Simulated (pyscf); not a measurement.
Four-centre exchange: O=PH + SiH₄ → O=PH + SiH₄

Gas phase, singlet surface, charge 0. Bonds broken: P2–H5, H3–Si4. Bonds formed: P2–H3, Si4–H5. PySCF, gas phase, ωB97X-D3(BJ)/def2-SVP geometries. MP2 and CC: frozen core, UHF for open shells. ΔMP2 is the change of the MP2 total energy from the triple- to the quadruple-zeta basis.

Transition state (Å):

```xyz
8

O      0.3054     1.8951    -0.0550
P      0.5865     0.5747    -0.6990
H     -0.7732    -0.1917    -0.8216
Si    -0.9620    -0.7198     0.8918
H      0.7675    -0.4806     0.4434
H     -1.0168    -2.1835     0.6259
H     -2.3014    -0.0795     0.7697
H     -0.4773    -0.4199     2.2682
```

One imaginary mode, 462i cm⁻¹; descent along it reached the two sides named.

```tsv
bond	change	reactant side (Å)	saddle	product side
P2–H5	breaks	1.472	1.566	2.6
H3–Si4	breaks	1.499	1.803	3.1
P2–H3	forms	2.6	1.566	1.472
Si4–H5	forms	3.1	1.803	1.499
```

Electronic energies relative to the separated reactants (kJ/mol):

| level | barrier | reaction energy | reverse barrier |
|---|---|---|---|
| ωB97X-D3(BJ)/def2-TZVP | 34.6 | 0.0 | 34.6 |
| PBE/def2-TZVP | 14.2 | 0.0 | 14.2 |
| r²SCAN/def2-TZVP | 13.9 | 0.0 | 13.9 |
| B3LYP-D3(BJ)/def2-TZVP | 42.5 | 0.0 | 42.5 |
| PBE0-D3(BJ)/def2-TZVP | 15.7 | 0.0 | 15.7 |
| M06-2X/def2-TZVP | 41.0 | 0.0 | 41.0 |
| ωB97M-D3(BJ)/def2-TZVP | 47.9 | 0.0 | 47.9 |
| HF/def2-TZVP | 116.5 | 0.0 | 116.5 |
| MP2/def2-QZVPP | 47.9 | 0.0 | 47.9 |
| CCSD/def2-TZVPP | 70.4 | 0.0 | 70.4 |
| CCSD(T)/def2-TZVPP | 61.3 | 0.0 | 61.3 |
| CCSD(T)/def2-TZVPP + ΔMP2(QZVPP) | 55.8 | 0.0 | 55.8 |

With CCSD(T)/def2-TZVPP + ΔMP2(QZVPP) energies and thermal terms (ideal gas, 1 atm, RRHO with modes under 100 cm⁻¹ raised to 100, one conformer, R ln 2 for chiral ones without a mode under 150 cm⁻¹), in kJ/mol:

```json
[
 {"T (K)": "298", "ΔH‡": "59.5", "ΔG‡": "101.7", "ΔH": "0.0", "ΔG": "0.0"},
 {"T (K)": "600", "ΔH‡": "59.8", "ΔG‡": "144.4", "ΔH": "0.0", "ΔG": "0.0"},
 {"T (K)": "900", "ΔH‡": "61.9", "ΔG‡": "186.3", "ΔH": "0.0", "ΔG": "0.0"},
 {"T (K)": "1200", "ΔH‡": "64.4", "ΔG‡": "227.4", "ΔH": "0.0", "ΔG": "0.0"}
]
```

At the saddle there is also a short P–Si contact that neither side keeps. One saddle was located; it need not be the lowest between these sides. The CCSD(T) − MP2 part came from the unnamed code, without density fitting, on the same reference.
